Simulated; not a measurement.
Input for the program: R-wB97X-V/def2-TZVPPD on H4S2 (a complex), monomers drawn apart or pushed together. Files ending in .json are basis or fitting sets from the Basis Set Exchange.

Input:
```yaml
crystal:
  periodic: [false, false, false]
  atoms:
    - {symbol: S, position_ang: [-0.53155275, -0.17018157, -0.04665556]}
    - {symbol: H, position_ang: [0.13573610, 0.98160321, -0.22418310]}
    - {symbol: H, position_ang: [0.51172388, -0.91038140, -0.45542563]}
    - {symbol: S, position_ang: [1.49813350, -0.52617550, 4.65668110]}
    - {symbol: H, position_ang: [0.84432137, -0.43445453, 3.48205533]}
    - {symbol: H, position_ang: [0.41759275, -1.00400111, 5.29383269]}
basis:
  gaussian:
    orbitals: def2-TZVPPD.json
hamiltonian:
  xc: {name: wB97X-V}
scf: {lower_state_search: off}
```

Question: Give the final energy of this run.

Answer: -798.6885 hartree.
